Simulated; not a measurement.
Input file:

```yaml
crystal:
  periodic: [false, false, false]
  atoms:
    - {symbol: Al, position_ang: [0.000000, 0.034843, 1.300562]}
    - {symbol: P, position_ang: [0.000000, -0.073644, -1.088657]}
    - {symbol: H, position_ang: [0.000000, 1.330368, -1.360548]}
basis:
  gaussian: {orbitals: aug-cc-pVDZ}
magnetization: {spin_polarized: true, initial_magnetization: 3}
correlation: {method: mp2, electrons: valence}
scf: {lower_state_search: light}
```

```sh
$ dft run in.yaml --threads 1 --pin off --events-out ev --progress --plain --max-ram 2393MiB
```

Log:

```
637 factors; integrals over basis functions are off by at most 1.3e-3 eV
mean field evaluation 1: about -15867.5180 eV, gradient 6.6e0 eV
mean field evaluation 2: about -15867.5184 eV, gradient 6.6e0 eV
mean field evaluation 4: about -15868.5640 eV, gradient 1.5e0 eV
mean field evaluation 8: about -15868.7254 eV, gradient 1.5e-1 eV
mean field evaluation 16: about -15868.5389 eV, gradient 2.5e-2 eV
mean field evaluation 32: about -15868.6671 eV, gradient 2.9e-1 eV
mean field -15868.72714676 eV, -583.1649664338 hartree, gradient 4.9e-6 eV, S^2 3.782494; 6 other end points of the search recorded, 0 dependent functions left out
10 core orbitals not correlated: weight in the atoms' cores, before any rotation towards them, 1.000 or more for the frozen orbitals, at most 0.000 for the correlated occupied ones
reference -15868.72714676 eV, -583.1649664338 hartree; 6, 3 occupied and 47, 50 virtual orbitals, 637 factors
second order -3.57461789 eV of doubles, -0.00000000 eV of singles
Total energy: -15872.30176465 eV, -583.2963312183 hartree
```

Ran on 1 thread of Arm Neoverse V2, shared host: 1.6 s wall, 0.16 GiB peak host memory.
